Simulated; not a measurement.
Born–Oppenheimer molecular dynamics of BH3O (5 atoms, charge 0, multiplicity 1). It starts from a relaxed structure.

Level of theory: RKS PBE0-D4/def2-TZVP.

```
ensemble        : NVT, Nosé–Hoover chain
time step       : 0.25 fs
steps asked     : 100
set temperature : 1000 K
thermostat      : time constant 20 fs, chain length 1
seed            : 896536
```

First frame:

```xyz
5
Properties=species:S:1:pos:R:3
B -0.044 -0.068 -0.077
H 0.136 -0.146 1.109
O 0.946 -0.369 -0.941
H 1.761 -0.642 -0.511
H -1.087 0.275 -0.550
```

Q: What does the run give?

A: The run went to its last step.

| Quantity | Value |
| --- | --- |
| steps done | 100 |
| time covered | 25 fs |
| mean temperature over the second half | 645 K |
| spread of the potential energy over the second half | 21.2 meV per atom |
| mean potential energy of the second half above the start | 46.4 meV per atom |

The conserved energy stayed within 0.25 meV per atom of its start (net change 0.14 meV per atom), so the integration is sound. The mean temperature of the second half is 36 % below the set value. A run of 0.025 ps of so small a system gives no equilibrium averages.

Q: What happens to the structure?

A: The same pairs are bonded in the first frame and the last. Pairs count as bonded within 1.25 times the sum of covalent radii (0.12 Å more for H–H). The details hang on the random start.

Q: How do temperature and energy run in time?

A: 
```
time (fs)  T (K)  potential energy less start (eV)  conserved less start (meV/atom)
      0.0   1000                             0.000                             0.00
      1.2    762                             0.093                             0.12
      2.5    559                             0.172                             0.17
      3.8    607                             0.154                             0.05
      5.0    424                             0.227                             0.11
      6.2    191                             0.319                             0.18
      7.5    198                             0.318                             0.14
      8.8    301                             0.280                             0.06
     10.0    236                             0.309                             0.17
     11.2    420                             0.242                             0.16
     12.5    804                             0.102                             0.01
     13.8    780                             0.126                             0.11
     15.0    653                             0.188                             0.20
     16.2    815                             0.138                             0.14
     17.5    978                             0.091                             0.02
     18.8    689                             0.220                             0.17
     20.0    527                             0.295                             0.19
     21.2    577                             0.287                             0.07
     22.5    379                             0.375                             0.19
     23.8    326                             0.404                             0.24
     25.0    637                             0.295                             0.14
```

The run took 99 s on 1 thread of Arm Neoverse V1, on a shared host, peak memory 0.1 GiB.
